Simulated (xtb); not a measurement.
# [C5H5]− (SMILES C#CC(=C)[CH2-]): GFN2-xTB

What is the vertical singlet–triplet gap of [C5H5]− at GFN2-xTB? 

Program for the calculation: xtb 6.7.1.

3 further runs of the same task are left out: 3 set aside as unsound or not needed.

## Step 1: The molecule

[C5H5]− has 10 atoms, charge -1, and is taken as a singlet. As SMILES, `C#CC(=C)[CH2-]`. Geometry: relaxed at GFN2-xTB. This is one conformer, not always the lowest.

Bond lengths: C1–C2 1.204 Å, C2–C3 1.424 Å, C3–C4 1.384 Å, C3–C5 1.384 Å, C1–H6 1.053 Å, C4–H7 1.082 Å, C4–H8 1.082 Å, C5–H9 1.082 Å, C5–H10 1.082 Å. Some angles: C1–C2–C3 179.3°, C2–C3–C4 115.6°, C2–C3–C5 115.7°, C4–C3–C5 128.7°, C2–C1–H6 178.9°, C3–C4–H7 121.4°, C3–C4–H8 121.7°, C3–C5–H9 121.6°, C3–C5–H10 121.4°, H7–C4–H8 116.9°.

## Step 2: Energy and forces at GFN2-xTB

The input, coord:

```
$coord
     -2.646618129322      2.368299265687      2.545612267961  c
     -1.279420175417      1.122837468730      1.221726836832  c
      0.360692025407     -0.323804571455     -0.346783641130  c
     -0.750580319440     -2.339102997062     -1.590374609224  c
      2.851747900150      0.470919750257     -0.419802658586  c
     -3.864641102950      3.426697073568      3.709910327865  h
      0.335142928202     -3.569314704193     -2.809814877445  h
     -2.723605571639     -2.806318884114     -1.327230246370  h
      3.477700781671      2.130231568507      0.597323530733  h
      4.239562766075     -0.480462867186     -1.580566930637  h
$end
```

Started as:

```console
xtb coord --gfn2 -c -1 --grad --json --parallel 1 > out.txt 2> xtb.err
```

What it wrote:

```text
* xtb version 6.7.1
   ID    Z sym.   atoms
    1    6 c      1-5
    2    1 h      6-10

           -------------------------------------------------
          |                Calculation Setup                |
           -------------------------------------------------

          program call               : xtb coord --gfn2 -c -1 --grad --json --parallel 1
          coordinate file            : coord
          omp threads                :                     1

           -------------------------------------------------
          |                 G F N 2 - x T B                 |
           -------------------------------------------------

      * Hamiltonian:
        H0-scaling (s, p, d)           1.850000    2.230000    2.230000
        zeta-weighting                 0.500000
      * Dispersion:
        s8                             2.700000
        a1                             0.520000
        a2                             5.000000
        s9                             5.000000
      * Repulsion:
        kExp                           1.500000    1.000000
        rExp                           1.000000
      * Coulomb:
        alpha                          2.000000
        third order                    shell-resolved
        anisotropic                    true
        a3                             3.000000
        a5                             4.000000
        cn-shift                       1.200000
        cn-exp                         4.000000
        max-rad                        5.000000

          ...................................................
          :                      SETUP                      :
          :.................................................:
          :  # basis functions                  25          :
          :  # atomic orbitals                  25          :
          :  # shells                           15          :
          :  # electrons                        26          :
          :  max. iterations                   250          :
          :  Hamiltonian                  GFN2-xTB          :
          :  restarted?                      false          :
          :  GBSA solvation                  false          :
          :  PC potential                    false          :
          :  electronic temp.          300.0000000     K    :
          :  accuracy                    1.0000000          :
          :  -> integral cutoff          0.2500000E+02      :
          :  -> integral neglect         0.1000000E-07      :
          :  -> SCF convergence          0.1000000E-05 Eh   :
          :  -> wf. convergence          0.1000000E-03 e    :
          :  Broyden damping             0.4000000          :
          :  net charge                         -1          :
          :  unpaired electrons                  0          :
          ...................................................

 iter      E             dE          RMSdq      gap      omega  full diag
   1    -13.5460235 -0.135460E+02  0.542E+00    3.41       0.0  T
   2    -13.5742598 -0.282363E-01  0.298E+00    2.21       1.0  T
   3    -13.5740691  0.190613E-03  0.118E+00    2.18       1.0  T
   4    -13.5777784 -0.370925E-02  0.274E-01    2.00       1.0  T
   5    -13.5779187 -0.140354E-03  0.798E-02    2.05       1.0  T
   6    -13.5779035  0.152807E-04  0.750E-02    2.06       1.0  T
   7    -13.5779563 -0.528814E-04  0.176E-02    2.05       1.8  T
   8    -13.5779563  0.370627E-07  0.420E-03    2.05       7.5  T
   9    -13.5779564 -0.136500E-06  0.169E-03    2.05      18.7  T
  10    -13.5779565 -0.139630E-07  0.678E-04    2.05      46.6  T
  11    -13.5779565 -0.102630E-08  0.561E-05    2.05     563.4  T

   *** convergence criteria satisfied after 11 iterations ***

         #    Occupation            Energy/Eh            Energy/eV
      -------------------------------------------------------------
         1        2.0000           -0.4090044             -11.1296
       ...           ...                  ...                  ...
         7        2.0000           -0.2519949              -6.8571
         8        2.0000           -0.2385456              -6.4912
         9        2.0000           -0.2182861              -5.9399
        10        2.0000           -0.2104435              -5.7265
        11        2.0000           -0.1996402              -5.4325
        12        2.0000           -0.1660354              -4.5181
        13        2.0000           -0.0593291              -1.6144 (HOMO)
        14                          0.0161297               0.4389 (LUMO)
        15                          0.0478163               1.3011
        16                          0.1423830               3.8744
        17                          0.2591973               7.0531
        18                          0.3463416               9.4244
       ...                                ...                  ...
        25                          1.6141376              43.9229
      -------------------------------------------------------------
                  HL-Gap            0.0754588 Eh            2.0533 eV
             Fermi-level           -0.0215997 Eh           -0.5878 eV

 SCC (total)                   0 d,  0 h,  0 min,  0.004 sec
 SCC setup                      ...        0 min,  0.000 sec (  1.784%)
 Dispersion                     ...        0 min,  0.000 sec (  1.465%)
 classical contributions        ...        0 min,  0.000 sec (  0.212%)
 integral evaluation            ...        0 min,  0.000 sec ( 12.005%)
 iterations                     ...        0 min,  0.002 sec ( 56.333%)
 molecular gradient             ...        0 min,  0.001 sec ( 25.419%)
 printout                       ...        0 min,  0.000 sec (  2.474%)

         :::::::::::::::::::::::::::::::::::::::::::::::::::::
         ::                     SUMMARY                     ::
         :::::::::::::::::::::::::::::::::::::::::::::::::::::
         :: total energy             -13.278583208241 Eh    ::
         :: gradient norm              0.000729403339 Eh/a0 ::
         :: HOMO-LUMO gap              2.053338249499 eV    ::
         ::.................................................::
         :: SCC energy               -13.577952396796 Eh    ::
         :: -> isotropic ES            0.123693965821 Eh    ::
         :: -> anisotropic ES          0.021181806143 Eh    ::
         :: -> anisotropic XC          0.013381116396 Eh    ::
         :: -> dispersion             -0.006749794535 Eh    ::
         :: repulsion energy           0.299369188555 Eh    ::
         :: add. restraining           0.000000000000 Eh    ::
         :: total charge              -1.000000000000 e     ::
         :::::::::::::::::::::::::::::::::::::::::::::::::::::

           -------------------------------------------------
          |                Property Printout                |
           -------------------------------------------------

    * Orbital Energies and Occupations

         #    Occupation            Energy/Eh            Energy/eV
      -------------------------------------------------------------
         1        2.0000           -0.4090044             -11.1296
         2        2.0000           -0.3754437             -10.2163
         3        2.0000           -0.3375475              -9.1851
         4        2.0000           -0.3346804              -9.1071
         5        2.0000           -0.3030698              -8.2469
         6        2.0000           -0.2677578              -7.2861
         7        2.0000           -0.2519949              -6.8571
         8        2.0000           -0.2385456              -6.4912
         9        2.0000           -0.2182861              -5.9399
        10        2.0000           -0.2104435              -5.7265
        11        2.0000           -0.1996402              -5.4325
        12        2.0000           -0.1660354              -4.5181
        13        2.0000           -0.0593291              -1.6144 (HOMO)
        14                          0.0161297               0.4389 (LUMO)
        15                          0.0478163               1.3011
        16                          0.1423830               3.8744
        17                          0.2591973               7.0531
        18                          0.3463416               9.4244
        19                          0.4103006              11.1648
        20                          0.4454176              12.1204
        21                          0.4972163              13.5299
        22                          0.5607839              15.2597
        23                          0.7292477              19.8438
        24                          0.8283532              22.5406
        25                          1.6141376              43.9229
      -------------------------------------------------------------
                  HL-Gap            0.0754588 Eh            2.0533 eV
             Fermi-level           -0.0215997 Eh           -0.5878 eV

     #   Z          covCN         q      C6AA      α(0)
     1   6          1.909    -0.180    36.306     9.731
     2   6          2.005    -0.032    31.897     9.121
     3   6          2.941     0.004    27.925     8.667
     4   6          2.858    -0.211    33.614     9.503
     5   6          2.858    -0.212    33.620     9.504
     6   1          0.928    -0.014     3.312     2.846
     7   1          0.925    -0.086     5.100     3.531
     8   1          0.925    -0.091     5.268     3.589
     9   1          0.925    -0.091     5.264     3.588
    10   1          0.925    -0.086     5.093     3.529

 Mol. C6AA /au·bohr⁶  :       1557.803803
 Mol. C8AA /au·bohr⁸  :      36673.858099
 Mol. α(0) /au        :         63.609001

Wiberg/Mayer (AO) data.
largest (>0.10) Wiberg bond orders for each atom

 ---------------------------------------------------------------------------
     #   Z sym  total        # sym  WBO       # sym  WBO       # sym  WBO
 ---------------------------------------------------------------------------
     1   6      3.962 --     2      2.808     6      0.975
     2   6      3.960 --     1      2.808     3      1.092
     3   6      3.971 --     4      1.417     5      1.417     2      1.092
     4   6      3.783 --     3      1.417     8      0.976     7      0.974
                             5      0.319
     5   6      3.783 --     3      1.417     9      0.976    10      0.974
                             4      0.319
     6   1      0.999 --     1      0.975
     7   1      0.992 --     4      0.974
     8   1      0.992 --     4      0.976
     9   1      0.992 --     5      0.976
    10   1      0.992 --     5      0.974
 ---------------------------------------------------------------------------

Topologies differ in total number of bonds
Writing topology from bond orders to xtbtopo.mol

molecular dipole:
                 x           y           z       tot (Debye)
 q only:       -0.332       0.293       0.318
   full:       -0.419       0.368       0.395       1.737
molecular quadrupole (traceless):
                xx          xy          yy          xz          yz          zz
 q only:       -2.830      -0.586       0.214       2.405      -5.158       2.616
  q+dip:       -1.600      -1.936       0.012      -0.420      -1.630       1.588
   full:       -1.870      -1.087       0.128       0.690      -2.821       1.741

           -------------------------------------------------
          | TOTAL ENERGY              -13.278583208241 Eh   |
          | GRADIENT NORM               0.000729403339 Eh/α |
          | HOMO-LUMO GAP               2.053338249499 eV   |
           -------------------------------------------------

------------------------------------------------------------------------
------------------------------------------------------------------------
 total:
 * wall-time:     0 d,  0 h,  0 min,  0.012 sec
 *  cpu-time:     0 d,  0 h,  0 min,  0.012 sec
 * ratio c/w:     1.000 speedup
 SCF:
 * wall-time:     0 d,  0 h,  0 min,  0.004 sec
 *  cpu-time:     0 d,  0 h,  0 min,  0.004 sec
 * ratio c/w:     1.000 speedup
```

Standard error:

```text
normal termination of xtb
```

Wall time 0.026 s (1 thread of Arm Neoverse V1, shared host).

(Part 1 of 2 ends here.)
